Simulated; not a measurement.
## How the smallest direct gap on the k points sampled of wurtzite AgI moves with the method

No measured value is used here.

```
level (code)                   value (eV)
-----------------------------  ----------
LDA+SOC                     0.85
BLYP                        1.34
PBE+SOC                      [?]
PBEsol+SOC                   [?]
RPBE                        1.56
B3LYP (VWN-RPA form)        2.78
HSE06+SOC                    [?]
PBE0                        3.18
Hartree–Fock                8.91
```

**Question.** Fill in the missing entries.

**Answer.** 
- PBE+SOC, value (eV): 1.14
- PBEsol+SOC, value (eV): 1.00
- HSE06+SOC, value (eV): 2.25

Computed values are for a static lattice. Levels without +SOC have no spin–orbit coupling; where heavier elements are present it shifts gaps, mostly down, and can invert bands.  Values are at the measured cell (atoms relaxed with PBEsol). Cutoffs and k meshes differ between the levels. The program's density-functional and Hartree–Fock values are scalar-relativistic unless marked +SOC, with PAW data made under PBE.
